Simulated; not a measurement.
C4H8O2, SMILES `C=COCCO`, relaxed with RKS PBE0-D4/def2-TZVP in the Gaussian-basis code of the program from a GFN2-xTB geometry. The force threshold is 0.005 eV/Å; the program also tests the step.

Charge 0, multiplicity 1.

Start:

```xyz
14

C    -0.846    1.816   -1.332
C     0.232    1.640   -0.586
O     0.631    0.524    0.071
C    -0.187   -0.627   -0.034
C     0.478   -1.729    0.793
O     0.490   -1.422    2.161
H    -1.573    1.047   -1.515
H    -1.027    2.769   -1.792
H     0.950    2.431   -0.417
H    -1.187   -0.414    0.364
H    -0.274   -0.940   -1.082
H     1.500   -1.883    0.420
H    -0.085   -2.659    0.689
H     0.898   -0.553    2.261
```

By how much does the energy fall, and how many steps does the optimiser take? (An estimate is asked.)

The program gave: 1.93 kJ/mol, in 7 steps.

Which bonds change most? (An estimate is asked.)

Computed: C4–C5 from 1.529 to 1.506 Å; C2–O3 from 1.354 to 1.346 Å; C1–H8 from 1.073 to 1.081 Å; C1–H7 from 1.075 to 1.081 Å.

Give the relaxed structure. (Estimate.)

The calculation gave: 
```xyz
14

C    -0.847    1.789   -1.318
C     0.233    1.632   -0.560
O     0.642    0.519    0.077
C    -0.175   -0.631   -0.045
C     0.459   -1.712    0.791
O     0.495   -1.376    2.156
H    -1.558    0.999   -1.518
H    -1.031    2.757   -1.761
H     0.928    2.444   -0.379
H    -1.184   -0.406    0.319
H    -0.238   -0.938   -1.097
H     1.466   -1.923    0.405
H    -0.133   -2.626    0.702
H     0.943   -0.528    2.227
```

Wall time of a run on this molecule (14 atoms): PBE0-D4/def2-TZVP relaxation, 9 s. It ran on one NVIDIA H100 GPU, with 2 threads of AMD EPYC 7R13. The host and GPU were shared, so the time is rough. The program was a development build.
